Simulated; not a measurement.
Debugging a ladder of basis sets of HNaS, SMILES [Na][SH] (the Python package of the program (0.2.0)).

`hnas.xyz`
```text
3

Na    1.56260   -0.21270    0.82360
S    -0.55890    0.71580   -0.22530
H    -3.34824   -1.82894   -2.01289
```

Typed at the interpreter:
```pycon
>>> import warnings
>>> import dft
>>> XC = "b3lyp"
>>> DISPERSION = "d4"
>>> warnings.simplefilter("ignore", dft.DeckWarning)
>>> mol = dft.Crystal.molecule_from_extxyz("hnas.xyz")
>>> base = mol.calculation().functional(XC, dispersion=DISPERSION)
>>> energies = {}
>>> for basis in ["STO-3G", "6-31G", "6-31G*", "def2-SVP", "def2-SVPD", "def2-TZVP", "def2-TZVPP"]:
...     report = base.basis(gaussian=basis).run().report
...     size = report["n_frozen"] + report["n_occupied"][0] + report["n_virtual"][0]
...     energies[basis] = (report["reference_energy_ev"] / 27.211386246, report["free_energy_ev"] / 27.211386246)
...     print(f"{basis:14s} {size:4d} orbitals  reference {energies[basis][0]:14.6f} Ha  total {energies[basis][1]:14.6f} Ha")
...
STO-3G           19 orbitals  reference    -554.330875 Ha  total    -554.332334 Ha
6-31G            28 orbitals  reference    -560.901291 Ha  total    -560.902750 Ha
6-31G*           40 orbitals  reference    -560.909182 Ha  total    -560.910641 Ha
def2-SVP         38 orbitals  reference    -560.753479 Ha  total    -560.754938 Ha
def2-SVPD        53 orbitals  reference    -560.766435 Ha  total    -560.767893 Ha
def2-TZVP        75 orbitals  reference    -560.955112 Ha  total    -560.956571 Ha
def2-TZVPP       88 orbitals  reference    -560.955166 Ha  total    -560.956625 Ha
>>> last = energies["def2-TZVPP"][1]
>>> for basis, (_, total) in energies.items():
...     print(f"{basis:14s} lies {27.211386 * (total - last):9.4f} eV above def2-TZVPP")
...
STO-3G         lies  180.2561 eV above def2-TZVPP
6-31G          lies    1.4660 eV above def2-TZVPP
6-31G*         lies    1.2513 eV above def2-TZVPP
def2-SVP       lies    5.4882 eV above def2-TZVPP
def2-SVPD      lies    5.1356 eV above def2-TZVPP
def2-TZVP      lies    0.0015 eV above def2-TZVPP
def2-TZVPP     lies    0.0000 eV above def2-TZVPP
```

No error stopped it. What is wrong with the input all the same?

The fault: one atom is pulled far from the rest. Mended:

```diff
--- hnas.xyz
+++ hnas.xyz
@@ -5 +5 @@
-H    -3.34824   -1.82894   -2.01289
+H    -1.01460   -0.56790   -0.61150
```

Typed at the interpreter:
```pycon
[earlier lines as before]
>>> for basis in ["STO-3G", "6-31G", "6-31G*", "def2-SVP", "def2-SVPD", "def2-TZVP", "def2-TZVPP"]:
...     report = base.basis(gaussian=basis).run().report
...     size = report["n_frozen"] + report["n_occupied"][0] + report["n_virtual"][0]
...     energies[basis] = (report["reference_energy_ev"] / 27.211386246, report["free_energy_ev"] / 27.211386246)
...     print(f"{basis:14s} {size:4d} orbitals  reference {energies[basis][0]:14.6f} Ha  total {energies[basis][1]:14.6f} Ha")
...
STO-3G           19 orbitals  reference    -554.599245 Ha  total    -554.601232 Ha
6-31G            28 orbitals  reference    -561.097016 Ha  total    -561.099003 Ha
6-31G*           40 orbitals  reference    -561.115212 Ha  total    -561.117199 Ha
def2-SVP         38 orbitals  reference    -560.961023 Ha  total    -560.963010 Ha
def2-SVPD        53 orbitals  reference    -560.973828 Ha  total    -560.975815 Ha
def2-TZVP        75 orbitals  reference    -561.162230 Ha  total    -561.164217 Ha
def2-TZVPP       88 orbitals  reference    -561.162942 Ha  total    -561.164929 Ha
>>> last = energies["def2-TZVPP"][1]
>>> for basis, (_, total) in energies.items():
...     print(f"{basis:14s} lies {27.211386 * (total - last):9.4f} eV above def2-TZVPP")
...
STO-3G         lies  178.6073 eV above def2-TZVPP
6-31G          lies    1.7939 eV above def2-TZVPP
6-31G*         lies    1.2988 eV above def2-TZVPP
def2-SVP       lies    5.4945 eV above def2-TZVPP
def2-SVPD      lies    5.1460 eV above def2-TZVPP
def2-TZVP      lies    0.0194 eV above def2-TZVPP
def2-TZVPP     lies    0.0000 eV above def2-TZVPP
```

Reading the output:
- The drop along the ladder measures the basis error, and is no property of the molecule.
- The geometry is a force-field or estimated start, not a minimum of this method, and the last set is no limit. Much of the fall in a total is atomic energy, which cancels in bond and reaction energies.
- Total less reference energy is the dispersion correction.
- b3lyp holds the VWN-RPA fit, as in Gaussian; the form of ORCA and Turbomole is b3lyp5.
- Totals across families of basis sets mostly measure their core functions.
- Timing: 10 s on 1 thread of Arm Neoverse N1, with other jobs on the host, peak memory 0.19 GiB.
